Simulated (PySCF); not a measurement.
These 2 structures share the formula C4H2Cl2. Theory: PySCF, PBE0-D3(BJ)/def2-SVP geometry optimisation, gas phase. One conformer each; no zero-point energy, no entropy. No frequencies were run at this level. Point groups hold within 0.08 Å.

**Question.** Rank from lowest to highest electronic energy at this level (kcal/mol).
A. `Cl/C=C1C=C/1Cl`
B. `C=C1C(Cl)=C1Cl`

**Answer.** B (0.0), A (0.6).

Neighbours under 2.5 kcal/mol apart (C=C1C(Cl)=C1Cl and Cl/C=C1C=C/1Cl) can change places with a better method, another conformer or zero-point energy.

| SMILES | E (Eh) | E rel (kcal/mol) | dipole (D) | point group | A, B, C (MHz) |
| --- | --- | --- | --- | --- | --- |
| C=C1C(Cl)=C1Cl | -1073.02344 | 0.0 | 0.93 | C2v | 2927, 1570, 1022 |
| Cl/C=C1C=C/1Cl | -1073.02242 | 0.6 | 3.18 | Cs | 4340, 1256, 974.1 |

**Question.** As an exercise, what shares would exp(−E/RT) give at 500 K from these electronic energies alone (no entropy, no degeneracies)?

**Answer.** RT = 0.994 kcal/mol: C=C1C(Cl)=C1Cl 65.7 %, Cl/C=C1C=C/1Cl 34.3 %.

Cost: of two timed runs behind this (PBE0-D3(BJ)/def2-SVP geometry optimisation; inputs of 8 atoms), the shorter took 34 s of wall time and the longer 48 s, on one thread of Arm Neoverse V1 (where recorded). Some hosts were shared with other jobs, which can slow a run.
